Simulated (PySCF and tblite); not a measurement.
Values are calculated unless marked as measured or tabulated.
C₃H₆O, numbered as in [CH3:1][CH2:2][CH:3]=[O:4].

Conformers came from 90 starts (ETKDG and KDG, MMFF94s, GFN2-xTB); geometries are PBE0-D3(BJ)/def2-SVP. Free energies are PBE0-D3(BJ)/def2-TZVP single points with GFN2-xTB rigid-rotor and vibrational terms (modes under about 100 cm⁻¹ blended into free rotors). Symmetry numbers and mirror images are counted. Conformers within 4 kcal/mol (GFN2-xTB free energy) were kept, 5 at most. (PySCF 2.14, tblite 0.8.)

Rotational constants are equilibrium values for the commonest isotopes; dipoles come from the energy level named.

Torsions listed: C1–C2–C3–O4. Of a mirror pair one member is shown.

```
conformer  shape   symmetry
        1     0°         Cs
        2   130°  C1 (pair)
```

(1) Give the rotational constants and dipole components, as needed to look for these species in a jet-cooled rotational spectrum.

## Answers

(1) 
```tsv
conformer	A (MHz)	B (MHz)	C (MHz)	abs μa (D)	abs μb (D)	abs μc (D)	κ	Ic−Ia−Ib (u Å²)
1	16817	5900	4616	1.74	2.08	0.00	-0.79	-6.2
2	26876	4294	4126	2.74	0.02	0.96	-0.99	-14.0
```

Cost: the calculation behind this (10 atoms in its input) needed 15 s on one thread of Arm Neoverse V2. The host was shared, so the time is rough.
